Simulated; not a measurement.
**Reading a saddle point**

A first-order saddle point of BH5O, singlet, PBE0-D4/def2-TZVP, with one imaginary mode of 1341i cm⁻¹:

```
7
angstrom
B -0.4886 0.0009 -0.2182
H 0.0230 -1.2261 -0.3309
H -0.8675 0.3025 -1.3087
H -1.2496 -0.0399 0.7046
H 0.7611 -0.5641 -0.0551
O 0.8930 0.6766 0.1319
H 0.9285 0.8502 1.0766
```

Basis: def2-TZVPP and def2-QZVPP; cores frozen in the correlated methods. Extrapolation: Hartree–Fock as exp(−7.88 √X), correlation as X^−2.97.

**Question.** Which contacts change along the imaginary mode, and what lies on either side? (Judge from chemistry; the calculation decides.)

**Answer.** The calculation gives: The step is BH₃ + H₂O → BH₃O ([BH2][OH]) + H₂, with the molecules in contact on both sides. Shortening one way: B1–O6, H2–H5; lengthening the same way: B1–H2, H5–O6.
| pair | one side (Å) | saddle (Å) | other side (Å) |
| --- | --- | --- | --- |
| B1–O6 | 1.69 | 1.58 | 1.35 |
| H2–H5 | 2.50 | 1.03 | 0.75 |
| B1–H2 | 1.20 | 1.33 | 3.12 |
| H5–O6 | 0.96 | 1.26 | 3.41 |

**Question.** Which side is lower, and how far does the saddle lie above each? (To be estimated.)

**Answer.** By the calculation: The side with B1–O6, H2–H5 short is lower by 16.17 kcal/mol; the saddle lies 40.65 kcal/mol above it and 24.48 kcal/mol above the other (CCSD(T) at an estimated basis limit (MP2 extrapolated from triple and quadruple zeta, plus CCSD(T) − MP2 in triple zeta); electronic energies).

The T1 diagnostic stays at or below 0.013.

The step is the kind of ligand exchange by which a precursor binds to a hydroxyl group, or is hydrolysed, in atomic layer deposition of oxides.

Labels in which every atom is bracketed show which atoms are joined, not bond orders.

For scale, one of the runs: CCSD(T)/def2-TZVPP, 132 basis functions, launched by `dft run in.yaml --threads 2 --pin off --events-out ev --progress --plain --max-ram 4352MiB`. Hardware: 2 CPU threads of an Arm Neoverse V1, shared host. Wall time 6 s; peak host memory 0.68 GiB.
